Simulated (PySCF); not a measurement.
# NH3: NMR shifts at several levels of theory, part 2 of 2

PySCF 2.14.0. Atoms count from 0.

### 8 Nuclear shieldings: BP86/6-311G**

Job settings and geometry (Å):

```
{"job": {"kind": "nmr", "xc": "BP86", "basis": "6-311G**", "pop": false}, "charge": 0, "multiplicity": 1}
N      0.005567     0.002694     0.269341
H      0.924501    -0.196064    -0.106804
H     -0.630350    -0.700539    -0.086466
H     -0.289484     0.898682    -0.098925
```

Method: GIAO BP86/6-311G** NMR shielding, non-relativistic, gas phase.

Standard output:

```text
coarse grid: 2928 points
cycle   1  E = -56.5298476609  dE = -4.167e-02  |g| = 4.874e-01  |ddm| = 1.133e+00
cycle   2  E = -56.4341051295  dE =  9.574e-02  |g| = 8.225e-01  |ddm| = 7.570e-01
cycle   3  E = -56.5808374689  dE = -1.467e-01  |g| = 2.193e-02  |ddm| = 4.930e-01
cycle   4  E = -56.5809343379  dE = -9.687e-05  |g| = 4.843e-03  |ddm| = 2.550e-02
cycle   5  E = -56.5809388886  dE = -4.551e-06  |g| = 3.578e-04  |ddm| = 5.287e-03
final grid: 27112 points
cycle   6  E = -56.5740931721  dE = -8.053e-06  |g| = 4.551e-03  |ddm| = 7.007e-03
cycle   7  E = -56.5740852413  dE =  7.931e-06  |g| = 7.773e-03  |ddm| = 6.272e-03
cycle   8  E = -56.5740972698  dE = -1.203e-05  |g| = 1.476e-04  |ddm| = 4.013e-03
cycle   9  E = -56.5740972739  dE = -4.073e-09  |g| = 1.960e-05  |ddm| = 1.594e-04
cycle  10  E = -56.5740972740  dE = -8.183e-11  |g| = 1.522e-06  |ddm| = 2.495e-05
converged SCF energy = -56.5740972740

GIAO shielding tensors (ppm)
atom      isotropic    diamagn.    paramagn.     s11        s22        s33       span
  0 N      272.643     314.258     -41.615    229.458    294.226    294.245     64.787
  1 H       32.520      30.908       1.612     26.959     28.046     42.554     15.595
  2 H       32.516      30.907       1.609     26.957     28.042     42.549     15.592
  3 H       32.517      30.907       1.610     26.958     28.043     42.551     15.593
```

Run time: 0.4 s. Hardware: 1 thread, shared host.

In short: δ N0 0.0, H1 -0.43 ppm (means over like atoms).

### 9 Shielding tensors: OPBE/6-311G**

Job settings and geometry (Å):

```
{"job": {"kind": "nmr", "xc": "OPBE", "basis": "6-311G**", "pop": false}, "charge": 0, "multiplicity": 1}
N      0.005567     0.002694     0.269341
H      0.924501    -0.196064    -0.106804
H     -0.630350    -0.700539    -0.086466
H     -0.289484     0.898682    -0.098925
```

Method: GIAO OPBE/6-311G** NMR shielding, non-relativistic, gas phase.

Standard output:

```text
coarse grid: 2928 points
cycle   1  E = -56.5127593978  dE = -5.448e-02  |g| = 4.594e-01  |ddm| = 1.142e+00
cycle   2  E = -56.4392298446  dE =  7.353e-02  |g| = 7.391e-01  |ddm| = 7.462e-01
cycle   3  E = -56.5594834350  dE = -1.203e-01  |g| = 1.966e-02  |ddm| = 4.742e-01
cycle   4  E = -56.5595537303  dE = -7.030e-05  |g| = 4.757e-03  |ddm| = 2.328e-02
cycle   5  E = -56.5595583804  dE = -4.650e-06  |g| = 2.353e-04  |ddm| = 5.332e-03
final grid: 27112 points
cycle   6  E = -56.5497731317  dE = -4.137e-05  |g| = 4.591e-03  |ddm| = 1.566e-02
cycle   7  E = -56.5497668444  dE =  6.287e-06  |g| = 7.243e-03  |ddm| = 6.510e-03
cycle   8  E = -56.5497776088  dE = -1.076e-05  |g| = 2.383e-04  |ddm| = 3.987e-03
cycle   9  E = -56.5497776188  dE = -1.004e-08  |g| = 3.756e-05  |ddm| = 2.668e-04
cycle  10  E = -56.5497776191  dE = -3.064e-10  |g| = 3.334e-06  |ddm| = 4.113e-05
converged SCF energy = -56.5497776191

GIAO shielding tensors (ppm)
atom      isotropic    diamagn.    paramagn.     s11        s22        s33       span
  0 N      274.402     313.868     -39.466    233.403    294.892    294.910     61.507
  1 H       32.441      30.940       1.502     26.825     27.882     42.618     15.793
  2 H       32.438      30.939       1.499     26.823     27.878     42.613     15.790
  3 H       32.439      30.939       1.500     26.824     27.879     42.614     15.791
```

Wall time 0.4 s (1 thread, shared host).

Key values: δ N0 0.0, H1 -0.46 ppm (means over like atoms).

### 10 Shielding tensors: KT2/6-311G**

Job settings and geometry (Å):

```
{"job": {"kind": "nmr", "xc": "KT2", "basis": "6-311G**", "pop": false}, "charge": 0, "multiplicity": 1}
N      0.005567     0.002694     0.269341
H      0.924501    -0.196064    -0.106804
H     -0.630350    -0.700539    -0.086466
H     -0.289484     0.898682    -0.098925
```

With the program's defaults for keys left out, this is: GIAO KT2/6-311G** NMR shielding, non-relativistic, gas phase.

Standard output:

```text
coarse grid: 2928 points
cycle   1  E = -57.3971407704  dE = -4.716e-02  |g| = 4.738e-01  |ddm| = 1.124e+00
cycle   2  E = -57.3170416048  dE =  8.010e-02  |g| = 7.591e-01  |ddm| = 7.481e-01
cycle   3  E = -57.4464527393  dE = -1.294e-01  |g| = 1.868e-02  |ddm| = 4.860e-01
cycle   4  E = -57.4465283990  dE = -7.566e-05  |g| = 4.043e-03  |ddm| = 2.243e-02
cycle   5  E = -57.4465315574  dE = -3.158e-06  |g| = 3.759e-04  |ddm| = 4.492e-03
final grid: 27112 points
cycle   6  E = -57.4287784060  dE = -5.591e-05  |g| = 9.809e-03  |ddm| = 1.243e-02
cycle   7  E = -57.4287486990  dE =  2.971e-05  |g| = 1.522e-02  |ddm| = 1.329e-02
cycle   8  E = -57.4287965346  dE = -4.784e-05  |g| = 4.821e-04  |ddm| = 8.544e-03
cycle   9  E = -57.4287965862  dE = -5.164e-08  |g| = 4.849e-05  |ddm| = 3.254e-04
cycle  10  E = -57.4287965867  dE = -4.898e-10  |g| = 5.004e-06  |ddm| = 5.760e-05
converged SCF energy = -57.4287965867

GIAO shielding tensors (ppm)
atom      isotropic    diamagn.    paramagn.     s11        s22        s33       span
  0 N      276.418     317.030     -40.612    235.494    296.870    296.889     61.395
  1 H       32.567      30.918       1.649     27.000     28.109     42.593     15.593
  2 H       32.564      30.918       1.646     26.998     28.106     42.588     15.590
  3 H       32.565      30.917       1.648     26.999     28.106     42.589     15.590
```

Run time: 0.4 s. Hardware: 1 thread, shared host.

This run: δ N0 0.0, H1 -0.47 ppm (means over like atoms).

### 11 Shielding tensors: KT3/6-311G**

Job settings and geometry (Å):

```
{"job": {"kind": "nmr", "xc": "KT3", "basis": "6-311G**", "pop": false}, "charge": 0, "multiplicity": 1}
N      0.005567     0.002694     0.269341
H      0.924501    -0.196064    -0.106804
H     -0.630350    -0.700539    -0.086466
H     -0.289484     0.898682    -0.098925
```

Method: GIAO KT3/6-311G** NMR shielding, non-relativistic, gas phase.

Standard output:

```text
coarse grid: 2928 points
cycle   1  E = -57.3472066400  dE = -4.756e-02  |g| = 4.879e-01  |ddm| = 1.131e+00
cycle   2  E = -57.2604056431  dE =  8.680e-02  |g| = 7.822e-01  |ddm| = 8.155e-01
cycle   3  E = -57.3996458397  dE = -1.392e-01  |g| = 1.907e-02  |ddm| = 5.399e-01
cycle   4  E = -57.3997239830  dE = -7.814e-05  |g| = 4.312e-03  |ddm| = 2.377e-02
cycle   5  E = -57.3997277466  dE = -3.764e-06  |g| = 3.263e-04  |ddm| = 4.670e-03
final grid: 27112 points
cycle   6  E = -57.3829441983  dE = -6.562e-05  |g| = 5.190e-03  |ddm| = 1.461e-02
cycle   7  E = -57.3829372219  dE =  6.976e-06  |g| = 7.548e-03  |ddm| = 6.839e-03
cycle   8  E = -57.3829489881  dE = -1.177e-05  |g| = 4.787e-04  |ddm| = 4.465e-03
cycle   9  E = -57.3829490388  dE = -5.068e-08  |g| = 5.004e-05  |ddm| = 3.663e-04
cycle  10  E = -57.3829490393  dE = -5.249e-10  |g| = 5.744e-06  |ddm| = 5.834e-05
converged SCF energy = -57.3829490393

GIAO shielding tensors (ppm)
atom      isotropic    diamagn.    paramagn.     s11        s22        s33       span
  0 N      274.600     315.778     -41.178    233.331    295.225    295.245     61.913
  1 H       32.637      30.985       1.653     27.111     28.254     42.546     15.435
  2 H       32.634      30.984       1.649     27.110     28.250     42.542     15.432
  3 H       32.635      30.984       1.651     27.110     28.251     42.543     15.432
```

Run time: 0.4 s. Hardware: 1 thread, shared host.

This run: δ N0 0.0, H1 -0.42 ppm (means over like atoms).

### 12 NMR shieldings: B97-D/6-311G**

Job settings and geometry (Å):

```
{"job": {"kind": "nmr", "xc": "B97-D", "basis": "6-311G**", "pop": false}, "charge": 0, "multiplicity": 1}
N      0.005567     0.002694     0.269341
H      0.924501    -0.196064    -0.106804
H     -0.630350    -0.700539    -0.086466
H     -0.289484     0.898682    -0.098925
```

Method: GIAO B97-D/6-311G** NMR shielding, non-relativistic, gas phase.

Standard output:

```text
coarse grid: 2928 points
cycle   1  E = -56.4970180708  dE = -4.472e-02  |g| = 4.757e-01  |ddm| = 1.133e+00
cycle   2  E = -56.4110757876  dE =  8.594e-02  |g| = 7.872e-01  |ddm| = 7.545e-01
cycle   3  E = -56.5466006110  dE = -1.355e-01  |g| = 2.084e-02  |ddm| = 4.873e-01
cycle   4  E = -56.5466847160  dE = -8.411e-05  |g| = 5.059e-03  |ddm| = 2.405e-02
cycle   5  E = -56.5466897002  dE = -4.984e-06  |g| = 4.580e-04  |ddm| = 5.556e-03
final grid: 27112 points
cycle   6  E = -56.5398098914  dE = -1.389e-05  |g| = 6.733e-03  |ddm| = 1.012e-02
cycle   7  E = -56.5397950917  dE =  1.480e-05  |g| = 1.075e-02  |ddm| = 9.126e-03
cycle   8  E = -56.5398182715  dE = -2.318e-05  |g| = 3.162e-04  |ddm| = 5.834e-03
cycle   9  E = -56.5398182929  dE = -2.146e-08  |g| = 3.089e-05  |ddm| = 2.047e-04
cycle  10  E = -56.5398182931  dE = -2.030e-10  |g| = 1.469e-06  |ddm| = 3.260e-05
converged SCF energy = -56.5398182931

GIAO shielding tensors (ppm)
atom      isotropic    diamagn.    paramagn.     s11        s22        s33       span
  0 N      270.763     313.874     -43.111    228.125    292.072    292.092     63.967
  1 H       32.573      30.956       1.617     27.051     28.186     42.481     15.430
  2 H       32.569      30.956       1.614     27.049     28.182     42.476     15.427
  3 H       32.570      30.955       1.615     27.050     28.183     42.478     15.428
```

Wall time 0.4 s (1 thread, shared host).

This run: δ N0 0.0, H1 -0.33 ppm (means over like atoms).

### 13 Shielding tensors: B3LYP/6-311G**

Job settings and geometry (Å):

```
{"job": {"kind": "nmr", "xc": "B3LYP", "basis": "6-311G**", "pop": false}, "charge": 0, "multiplicity": 1}
N      0.005567     0.002694     0.269341
H      0.924501    -0.196064    -0.106804
H     -0.630350    -0.700539    -0.086466
H     -0.289484     0.898682    -0.098925
```

Level: GIAO B3LYP/6-311G** NMR shielding, non-relativistic, gas phase.

Standard output:

```text
coarse grid: 2928 points
cycle   1  E = -56.5418694214  dE = -6.639e-02  |g| = 4.235e-01  |ddm| = 1.130e+00
cycle   2  E = -56.5100518163  dE =  3.182e-02  |g| = 5.807e-01  |ddm| = 5.696e-01
cycle   3  E = -56.5802474710  dE = -7.020e-02  |g| = 1.828e-02  |ddm| = 3.256e-01
cycle   4  E = -56.5803107908  dE = -6.332e-05  |g| = 3.127e-03  |ddm| = 1.833e-02
cycle   5  E = -56.5803125915  dE = -1.801e-06  |g| = 2.033e-04  |ddm| = 2.406e-03
final grid: 27112 points
cycle   6  E = -56.5759814651  dE = -4.413e-06  |g| = 4.370e-03  |ddm| = 5.809e-03
cycle   7  E = -56.5759780157  dE =  3.449e-06  |g| = 6.049e-03  |ddm| = 5.268e-03
cycle   8  E = -56.5759851515  dE = -7.136e-06  |g| = 6.076e-05  |ddm| = 3.074e-03
cycle   9  E = -56.5759851523  dE = -8.060e-10  |g| = 1.357e-05  |ddm| = 5.992e-05
converged SCF energy = -56.5759851523

GIAO shielding tensors (ppm)
atom      isotropic    diamagn.    paramagn.     s11        s22        s33       span
  0 N      272.845     313.459     -40.614    229.491    294.512    294.532     65.042
  1 H       32.467      30.859       1.609     26.852     27.936     42.614     15.762
  2 H       32.464      30.858       1.606     26.850     27.933     42.609     15.759
  3 H       32.465      30.858       1.607     26.851     27.933     42.610     15.759
```

It took 0.3 s on 1 thread, shared host.

Key values: δ N0 0.0, H1 -0.22 ppm (means over like atoms).

### 14 Comparing the runs: NMR shifts

Isotropic shieldings (ppm), means over like atoms, with basis size and wall time:

```
           run     H1     N0  functions   time
   X3LYP/3-21G  33.65  265.6         15  0.4 s
    PW91/3-21G  33.61  265.1         15  0.2 s
   HF/6-311G**  32.18  273.1         36  0.1 s
  LDA/6-311G**  32.13  279.5         36  0.3 s
  PBE/6-311G**  32.49  274.8         36  0.4 s
 BLYP/6-311G**  32.63  272.7         36  0.4 s
 BP86/6-311G**  32.52  272.6         36  0.4 s
 OPBE/6-311G**  32.44  274.4         36  0.4 s
  KT2/6-311G**  32.57  276.4         36  0.4 s
  KT3/6-311G**  32.64  274.6         36  0.4 s
B97-D/6-311G**  32.57  270.8         36  0.4 s
B3LYP/6-311G**  32.47  272.8         36  0.3 s
```

### 15 What came out

The summary covers parts 1 to 2.

| quantity | value |
| --- | --- |
| 1H shifts against TMS (X3LYP/3-21G, means over atoms taken as alike) | -0.31 ppm |
| shieldings of N (X3LYP/3-21G) | N0 265.6 ppm |
| range of the shielding of N0 | 265.1 to 279.5 ppm |

In words: Single values in the summary come from the first run of each kind that ended normally (X3LYP/3-21G), which need not be the best level. At X3LYP/3-21G: The widest tensor belongs to N0: span 41 ppm, with a paramagnetic part of -48 ppm. In ppm, N0 moves most: its shielding spreads over 14.4 ppm, from 265.1 (PW91/3-21G) to 279.5 (LDA/6-311G**).
